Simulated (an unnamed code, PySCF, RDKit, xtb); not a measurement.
# C3HO−: a search for the lowest isomer, part 2 of 2

Only the formula C3HO− is given (charge -1). Aim: find the structure of lowest free energy at 298.15 K, then its properties.

xtb, the unnamed code and PySCF; isolated molecules. Earlier steps stand in the parts before.

## 13. Density, orbitals and dipole (PBE0/def2-TZVPD)

Contents of input.yaml:

```yaml
crystal:
  periodic: [false, false, false]
  atoms:
    - symbol: C
      position_ang: [0.152028, -0.104882, 0.204524]
    - symbol: C
      position_ang: [-0.488473, -0.182344, -1.049317]
    - symbol: C
      position_ang: [0.591376, 0.030148, 1.379135]
    - symbol: O
      position_ang: [-0.047438, -0.631505, -2.115871]
    - symbol: H
      position_ang: [-1.540754, 0.226994, -1.048752]
basis:
  gaussian: {orbitals: def2-TZVPD}
total_charge: -1
hamiltonian: {xc: {name: PBE0}}
output: {forces: true, orbitals: {seedname: orbitals}}
```

Run with:

```console
$ dft run input.yaml --threads 1 --pin off --max-ram 2610MiB --events-out events.jsonl --progress --plain --runs-dir runs
```

The program printed (excerpt; [...] marks lines left out):

```text
Warning: RAYON_NUM_THREADS=1 ignored (pool sized by the plan → 1); use --threads N
Functional definition: PBE0
  name "PBE0"
[...]
757 factors; their error is unknown
[...]
mean field -5167.96064212 eV, -189.9190506284 hartree, gradient 4.1e-5 eV, S^2 0.000000; 0 other end points of the search recorded, 0 dependent functions left out
[...]
reference -5167.96067600 eV, -189.9190518735 hartree; 14, 14 occupied and 146, 146 virtual orbitals, 757 factors
Total energy: -5167.96067600 eV, -189.9190518735 hartree
Atom 0 at     0.152028    -0.104882     0.204524 Å, force     0.225747     0.103136     0.733903 eV/Å
Atom 1 at    -0.488473    -0.182344    -1.049317 Å, force     0.080639    -0.129345    -0.378689 eV/Å
Atom 2 at     0.591376     0.030148     1.379135 Å, force    -0.364921    -0.116141    -0.990966 eV/Å
Atom 3 at    -0.047438    -0.631505    -2.115871 Å, force    -0.285238     0.279868     0.649755 eV/Å
Atom 4 at    -1.540754     0.226994    -1.048752 Å, force     0.343773    -0.137517    -0.014004 eV/Å
Dipole moment:    -0.559698     0.016476    -0.772449 e Å
```

Run time: 7.5 s. Hardware: 1 thread of Intel Xeon at 2.50GHz (Skylake/Cascade Lake), shared host.

## 14. Frequencies after a tight-binding relaxation (GFN2-xTB)

Contents of start.xyz:

```xyz
5
c240
C      0.152028    -0.104882     0.204524
C     -0.488473    -0.182344    -1.049317
C      0.591376     0.030148     1.379135
O     -0.047438    -0.631505    -2.115871
H     -1.540754     0.226994    -1.048752
```

Run with:

```console
$ xtb start.xyz --gfn 2 --ohess tight --chrg -1
```

The program printed (excerpt; [...] marks lines left out):

```text
* xtb version 6.7.1
[...]
          :  # basis functions                  17          :
[...]
          :  # electrons                        20          :
[...]
          :  Hamiltonian                  GFN2-xTB          :
[...]
          :  net charge                         -1          :
          :  unpaired electrons                  0          :
[...]
   *** convergence criteria satisfied after 13 iterations ***
[...]
   *** GEOMETRY OPTIMIZATION CONVERGED AFTER 10 ITERATIONS ***
[...]
   *** convergence criteria satisfied after 3 iterations ***
[...]
         ::                     SUMMARY                     ::
         :::::::::::::::::::::::::::::::::::::::::::::::::::::
         :: total energy             -11.046574915613 Eh    ::
         :: gradient norm              0.000089631756 Eh/a0 ::
         :: HOMO-LUMO gap              2.345882858613 eV    ::
         ::.................................................::
         :: SCC energy               -11.203228593565 Eh    ::
         :: -> isotropic ES            0.151757434694 Eh    ::
         :: -> anisotropic ES          0.003820068724 Eh    ::
         :: -> anisotropic XC          0.006035968598 Eh    ::
         :: -> dispersion             -0.002653420056 Eh    ::
         :: repulsion energy           0.156653677952 Eh    ::
         :: add. restraining           0.000000000000 Eh    ::
         :: total charge              -1.000000000000 e     ::
         :::::::::::::::::::::::::::::::::::::::::::::::::::::
[...]
        10        2.0000           -0.1301951              -3.5428 (HOMO)
        11                         -0.0439855              -1.1969 (LUMO)
[...]
     #   Z          covCN         q      C6AA      α(0)
     1   6 C        1.962    -0.160    35.628     9.639
     2   6 C        2.750     0.201    23.723     7.976
     3   6 C        0.981    -0.387    50.370    11.921
Molecule has the following symmetry elements: (sigma)
It seems to be the Cs point group
     4   8 O        0.856    -0.539    24.666     6.659
     5   1 H        0.914    -0.115     6.132     3.873
[...]
          | TOTAL ENERGY              -11.046574915613 Eh   |
          | TOTAL ENTHALPY            -11.017959181050 Eh   |
          | TOTAL FREE ENERGY         -11.048747543874 Eh   |
          | GRADIENT NORM               0.000089539437 Eh/α |
[...]
```

## 15. Electronic excitations (TD-CAM-B3LYP/def2-SVPD)

An in-house driver calls PySCF's response routines at TD-CAM-B3LYP/def2-SVPD; it has no typed input.

The program printed:

```text
coarse grid: 4968 points
cycle   1  E = -189.6551085749  dE =  4.420e-01  |g| = 8.093e-01  |ddm| = 3.601e+00
cycle   2  E = -189.4506257163  dE =  2.045e-01  |g| = 1.358e+00  |ddm| = 3.707e+00
cycle   3  E = -189.7995087266  dE = -3.489e-01  |g| = 1.266e-01  |ddm| = 2.030e+00
cycle   4  E = -189.8035039366  dE = -3.995e-03  |g| = 5.527e-02  |ddm| = 3.466e-01
cycle   5  E = -189.8041439849  dE = -6.400e-04  |g| = 2.487e-02  |ddm| = 1.087e-01
cycle   6  E = -189.8042959696  dE = -1.520e-04  |g| = 6.765e-03  |ddm| = 3.414e-02
cycle   7  E = -189.8043083851  dE = -1.242e-05  |g| = 1.697e-03  |ddm| = 1.586e-02
cycle   8  E = -189.8043093573  dE = -9.722e-07  |g| = 2.850e-04  |ddm| = 6.482e-03
final grid: 50208 points
cycle   9  E = -189.8479821012  dE = -9.260e-06  |g| = 1.556e-03  |ddm| = 3.733e-02
cycle  10  E = -189.8479815712  dE =  5.300e-07  |g| = 2.358e-03  |ddm| = 4.545e-03
cycle  11  E = -189.8479826357  dE = -1.065e-06  |g| = 2.217e-04  |ddm| = 2.324e-03
cycle  12  E = -189.8479826463  dE = -1.058e-08  |g| = 6.701e-05  |ddm| = 4.992e-04
cycle  13  E = -189.8479826477  dE = -1.380e-09  |g| = 2.875e-05  |ddm| = 2.095e-04
cycle  14  E = -189.8479826479  dE = -2.287e-10  |g| = 8.514e-06  |ddm| = 6.040e-05
converged SCF energy = -189.8479826479

Static polarisability (au): isotropic 51.467, principal 33.597 41.861 78.943

Singlet excitations
state   eV       nm        f      main configurations
  1   3.5730    347.0   0.00004   H->L 0.98
  2   4.0766    304.1   0.00632   H-1->L 0.60, H-3->L 0.37
  3   4.8791    254.1   0.01103   H-3->L 0.60, H-1->L 0.37
  4   4.9390    251.0   0.15963   H-2->L 0.81, H->L+5 0.09
  5   5.8913    210.5   0.00925   H-2->L+1 0.86, H-2->L+5 0.11
  6   5.9513    208.3   0.10610   H->L+1 0.71, H-1->L+1 0.12
  7   6.1805    200.6   0.01186   H-1->L+1 0.61, H-3->L+1 0.16, H->L+1 0.13
  8   6.7862    182.7   0.05403   H-3->L+1 0.70, H-1->L+1 0.13

Triplet excitations (Tamm-Dancoff, eV): 3.1468 3.3001 3.3953
```

The roots found:

```tsv
excited state	energy (eV)	strength
1	3.573	0.0000
2	4.077	0.0063
3	4.879	0.0110
4	4.939	0.1596
5	5.891	0.0092
6	5.951	0.1061
7	6.181	0.0119
8	6.786	0.0540
```

## 16. NMR shieldings (GIAO PBE0/pcSseg-1)

An in-house driver calls PySCF's response routines at GIAO PBE0/pcSseg-1; it has no typed input.

The program printed:

```text
coarse grid: 4968 points
cycle   1  E = -189.6469768008  dE =  4.720e-01  |g| = 8.003e-01  |ddm| = 2.270e+00
cycle   2  E = -189.3153426641  dE =  3.316e-01  |g| = 1.544e+00  |ddm| = 3.471e+00
cycle   3  E = -189.7714835756  dE = -4.561e-01  |g| = 2.194e-01  |ddm| = 2.351e+00
cycle   4  E = -189.7829860472  dE = -1.150e-02  |g| = 9.064e-02  |ddm| = 4.470e-01
cycle   5  E = -189.7843972420  dE = -1.411e-03  |g| = 5.401e-02  |ddm| = 1.535e-01
cycle   6  E = -189.7851332523  dE = -7.360e-04  |g| = 1.320e-02  |ddm| = 6.106e-02
cycle   7  E = -189.7851763665  dE = -4.311e-05  |g| = 2.345e-03  |ddm| = 1.680e-02
cycle   8  E = -189.7851776163  dE = -1.250e-06  |g| = 2.614e-04  |ddm| = 3.670e-03
final grid: 50208 points
cycle   9  E = -189.8207581125  dE =  5.476e-06  |g| = 9.890e-03  |ddm| = 1.897e-02
cycle  10  E = -189.8206870260  dE =  7.109e-05  |g| = 2.122e-02  |ddm| = 2.850e-02
cycle  11  E = -189.8207769711  dE = -8.995e-05  |g| = 1.150e-03  |ddm| = 1.984e-02
cycle  12  E = -189.8207772578  dE = -2.867e-07  |g| = 4.847e-04  |ddm| = 1.303e-03
cycle  13  E = -189.8207773143  dE = -5.651e-08  |g| = 1.029e-04  |ddm| = 6.833e-04
cycle  14  E = -189.8207773172  dE = -2.827e-09  |g| = 1.205e-05  |ddm| = 1.857e-04
cycle  15  E = -189.8207773172  dE = -2.416e-11  |g| = 7.536e-06  |ddm| = 3.064e-05
converged SCF energy = -189.8207773172

GIAO shielding tensors (ppm)
atom      isotropic    diamagn.    paramagn.     s11        s22        s33       span
  0 C       55.781     261.434    -205.653    -48.863    -45.763    261.968    310.831
  1 C       13.194     246.716    -233.522    -68.727      9.133     99.177    167.904
  2 C      -73.149     280.454    -353.604   -230.895    -98.270    109.718    340.613
  3 O     -253.984     399.467    -653.452   -754.239   -357.296    349.582   1103.821
  4 H       22.454      28.524      -6.070     19.095     22.181     26.086      6.990
```

Isotropic shieldings, averaged over atoms that the bond graph makes equivalent (absolute, not shifts):

```tsv
atoms	shielding (ppm)
C1	55.8
C2	13.2
C3	-73.1
O4	-254.0
H5	22.45
```

## 17. One electron fewer at the same geometry (PBE0/def2-TZVPD)

Contents of input.yaml:

```yaml
crystal:
  periodic: [false, false, false]
  atoms:
    - {symbol: C, position_ang: [0.152028, -0.104882, 0.204524]}
    - {symbol: C, position_ang: [-0.488473, -0.182344, -1.049317]}
    - {symbol: C, position_ang: [0.591376, 0.030148, 1.379135]}
    - {symbol: O, position_ang: [-0.047438, -0.631505, -2.115871]}
    - {symbol: H, position_ang: [-1.540754, 0.226994, -1.048752]}
basis:
  gaussian:
    orbitals: def2-TZVPD
total_charge: 0
magnetization:
  spin_polarized: true
  initial_magnetization: 1
hamiltonian:
  xc: {name: PBE0}
```

Run with:

```console
$ dft run input.yaml --threads 1 --pin off --max-ram 2610MiB --events-out events.jsonl --progress --plain --runs-dir runs
```

The program printed:

```text
Warning: RAYON_NUM_THREADS=1 ignored (pool sized by the plan → 1); use --threads N
[... 2 set-up lines as earlier in the session ...]
  parameter a = 0.25
  parameter kappa = 0.804
  parameter beta = 0.06672455060314922
  exchange = (1 - a)*pbe_x(kappa = kappa, mu = beta*pi^2/3) + a*exact_x
  correlation = pbe_c(beta = beta)
757 factors; their error is unknown
mean field evaluation 1: about -5160.2166 eV, gradient 2.8e1 eV
mean field evaluation 2: about -5159.5617 eV, gradient 2.9e1 eV
mean field evaluation 4: about -5162.9547 eV, gradient 1.3e1 eV
mean field evaluation 8: about -5163.8462 eV, gradient 1.5e0 eV
mean field evaluation 16: about -5163.9106 eV, gradient 2.9e-1 eV
mean field evaluation 32: about -5163.9467 eV, gradient 1.4e-5 eV
mean field -5163.94667381 eV, -189.7715400137 hartree, gradient 4.3e-6 eV, S^2 0.808211; 6 other end points of the search recorded, 0 dependent functions left out
reference -5163.94670658 eV, -189.7715412180 hartree; 14, 13 occupied and 146, 147 virtual orbitals, 757 factors
Total energy: -5163.94670658 eV, -189.7715412180 hartree
```

Wall time 72 s (1 thread of Intel Xeon at 2.50GHz (Skylake/Cascade Lake), shared host).

Difference from the parent: 4.01 eV.

## 18. The triplet at the same geometry (PBE0/def2-TZVPD)

Contents of input.yaml:

```yaml
basis:
  gaussian:
    orbitals: def2-TZVPD
crystal:
  periodic: [false, false, false]
  atoms:
    - symbol: C
      position_ang: [0.152028, -0.104882, 0.204524]
    - symbol: C
      position_ang: [-0.488473, -0.182344, -1.049317]
    - symbol: C
      position_ang: [0.591376, 0.030148, 1.379135]
    - symbol: O
      position_ang: [-0.047438, -0.631505, -2.115871]
    - symbol: H
      position_ang: [-1.540754, 0.226994, -1.048752]
total_charge: -1
magnetization:
  spin_polarized: true
  initial_magnetization: 2
hamiltonian:
  xc: pbe0
```

Run with:

```console
$ dft run input.yaml --threads 1 --pin off --max-ram 2610MiB --events-out events.jsonl --progress --plain --runs-dir runs
```

The program printed (excerpt; [...] marks lines left out):

```text
Warning: RAYON_NUM_THREADS=1 ignored (pool sized by the plan → 1); use --threads N
[... 7 set-up lines as earlier in the session ...]
757 factors; their error is unknown
mean field evaluation 1: about -5155.8162 eV, gradient 3.9e1 eV
mean field evaluation 2: about -5039.0059 eV, gradient 1.1e2 eV
mean field evaluation 4: about -5164.3868 eV, gradient 7.8e0 eV
mean field evaluation 8: about -5164.7173 eV, gradient 2.5e0 eV
mean field evaluation 16: about -5164.7892 eV, gradient 2.1e-1 eV
mean field evaluation 32: about -5164.8107 eV, gradient 4.6e-3 eV
mean field evaluation 64: about -5164.7783 eV, gradient 2.4e0 eV
mean field -5164.81443857 eV, -189.8034297803 hartree, gradient 4.6e-6 eV, S^2 2.013808; 6 other end points of the search recorded, 0 dependent functions left out
reference -5164.81447258 eV, -189.8034310302 hartree; 15, 13 occupied and 145, 147 virtual orbitals, 757 factors
Total energy: -5164.81447258 eV, -189.8034310302 hartree
```

Run time: 1.9 min. Hardware: 1 thread of Intel Xeon at 2.50GHz (Skylake/Cascade Lake), shared host.

It lies 3.15 eV above the singlet.

## 19. Stability of the closed-shell solution (PBE0/def2-SVP)

Contents of job.py:

```python
# [C-]#CC=O
from pyscf import gto, dft

mol = gto.Mole()
mol.atom = [
    ('C', (0.152028, -0.104882, 0.204524)),
    ('C', (-0.488473, -0.182344, -1.049317)),
    ('C', (0.591376, 0.030148, 1.379135)),
    ('O', (-0.047438, -0.631505, -2.115871)),
    ('H', (-1.540754, 0.226994, -1.048752)),
]
mol.charge = -1
mol.max_memory = 1860
mol.verbose = 3
mol.basis = 'def2-svp'
mol.build()

ks = dft.RKS(mol, xc='pbe0')
ks = ks.density_fit(auxbasis='def2-universal-jkfit')
ks.grids.level = 3
ks.max_cycle = 100
ks.kernel()
if not ks.converged:
    ks = ks.newton().run(ks.mo_coeff, ks.mo_occ)

energy = ks.e_tot
print(f'total energy: {energy:.8f} hartree')
mo_i, mo_e, stable_i, stable_e = ks.stability(internal=True, external=True, return_status=True)
print('stable: internal', stable_i, 'external', stable_e)
```

Run with:

```console
$ OMP_NUM_THREADS=1 python job.py
```

The program printed:

```text
converged SCF energy = -189.690107309825
total energy: -189.69010731 hartree
<class 'pyscf.df.df_jk.DFRKS'> wavefunction is stable in the internal stability analysis
<class 'pyscf.df.df_jk.DFRKS'> wavefunction is stable in the real -> complex stability analysis
<class 'pyscf.df.df_jk.DFRKS'> wavefunction is stable in the RHF/RKS -> UHF/UKS stability analysis
stable: internal True external True
```

## 20. What came out

What follows sums up all 2 parts.

| quantity | value |
| --- | --- |
| lowest structure found | [C-]#CC=O, singlet, Cs |
| next finalist | O=c1[c-]c1, singlet, 13.5 kcal/mol higher in G |
| share at equilibrium, among the finalists | 100.0 % |
| funnel | 13 starts, 9 minima at GFN2-xTB, 8 screening runs, 3 relaxed, 3 ranked |
| harmonic wavenumbers, lowest and highest (r2SCAN-D4/def2-SVPD) | 213 and 2750 cm⁻¹ |
| rotational constants, same geometry | 2.699, 0.1664, 0.1567 cm⁻¹ |
| HOMO energy (PBE0/def2-TZVPD) | -1.94 eV |
| LUMO energy (PBE0/def2-TZVPD) | 3.42 eV |
| HOMO–LUMO gap (to an unbound level, set by the basis) (PBE0/def2-TZVPD) | 5.36 eV |
| lowest excitation (TD-CAM-B3LYP/def2-SVPD) | 3.57 eV (f = 0.000) |
| strongest of the states computed, same level | 4.94 eV (f = 0.160) |
| lowest triplet excitation, same level, Tamm-Dancoff | 3.15 eV |
| vertical detachment energy | 4.01 eV |
| vertical triplet less singlet | +3.15 eV |

What this shows: The search ends on `[C-]#CC=O`. Among the finalists first place is clear (13.5 kcal/mol); structures outside the list aren't covered. GFN2-xTB, HF/STO-3G, r2SCAN-D4/def2-SVPD, r2SCAN-D4/def2-SVPD, relaxed, HF/def2-SVPD and MP2/def2-SVPD already put its bonding pattern lowest among the structures in one piece. A large T1 diagnostic among the finalists warns that one reference determinant may not suffice. It concerns: the winner; the finalist [CH-]=C=C=O (singlet). In an anion, excitations above the detachment energy lie in the continuum and hang on the basis, so they needn't be bound states. Lowest found is not proven lowest: the search is finite, and each finalist counts with one conformer.
